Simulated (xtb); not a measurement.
xtb input (GFN-FF):

```bash
xtb mol.xyz --gfnff --opt tight --chrg 0 --uhf 0
```
mol.xyz:
```
3

S     -0.00000000    -0.00000000    -1.55270754
C      0.00000000     0.00000000     0.00000000
S      0.00000000     0.00000000     1.55270754
```

End of the output:

```
         :::::::::::::::::::::::::::::::::::::::::::::::::::::
         ::                     SUMMARY                     ::
         :::::::::::::::::::::::::::::::::::::::::::::::::::::
         :: total energy              -0.435429488283 Eh    ::
         :: gradient norm              0.000257817638 Eh/a0 ::
         ::.................................................::
         :: bond energy               -0.459543778363 Eh    ::
         :: angle energy               0.000000000000 Eh    ::
         :: torsion energy             0.000000000000 Eh    ::
         :: repulsion energy           0.025600039282 Eh    ::
         :: electrostat energy        -0.000153345782 Eh    ::
         :: dispersion energy         -0.001332403420 Eh    ::
         :: HB energy                  0.000000000000 Eh    ::
         :: XB energy                  0.000000000000 Eh    ::
         :: bonded atm energy          0.000000000000 Eh    ::
         :: external energy            0.000000000000 Eh    ::
         :: add. restraining           0.000000000000 Eh    ::
         :: total charge               0.000000000000 e     ::
         :::::::::::::::::::::::::::::::::::::::::::::::::::::

           -------------------------------------------------
          |                Property Printout                |
           -------------------------------------------------

molecular dipole:
                 x           y           z       tot (Debye)
 q only:       -0.000       0.000      -0.000       0.000
           -------------------------------------------------
          |                Geometry Summary                 |
           -------------------------------------------------

      molecular mass/u    :       76.1403107
   center of mass at/Å    :        0.0000000      -0.0000000      -0.0000000
  moments of inertia/u·Å² :        0.3107900E-27   0.1586199E+03   0.1586199E+03
rotational constants/cm⁻¹ :        0.5424124E+29   0.1062769E+00   0.1062769E+00

 * 2 selected distances

     #   Z          #   Z                                           value/Å
     1  16 S        2   6 C                                       1.5727137 (max)
     2   6 C        3  16 S                                       1.5727137 (min)

 * 1 distinct bonds (by element types)

   Z      Z             #   av. dist./Å        max./Å        min./Å
   6 C   16 S           2     1.5727137     1.5727137     1.5727137

optimized geometry written to: xtbopt.xyz

           -------------------------------------------------
          | TOTAL ENERGY               -0.435429488283 Eh   |
          | GRADIENT NORM               0.000257817638 Eh/α |
           -------------------------------------------------
########################################################################
[WARNING] Runtime exception occurred
-1- gfnff_setup: Could not read topology file.
########################################################################

------------------------------------------------------------------------
------------------------------------------------------------------------
 total:
 SCF:
 ANC optimizer:
Note: The following floating-point exceptions are signalling: IEEE_UNDERFLOW_FLAG IEEE_DENORMAL
normal termination of xtb
```
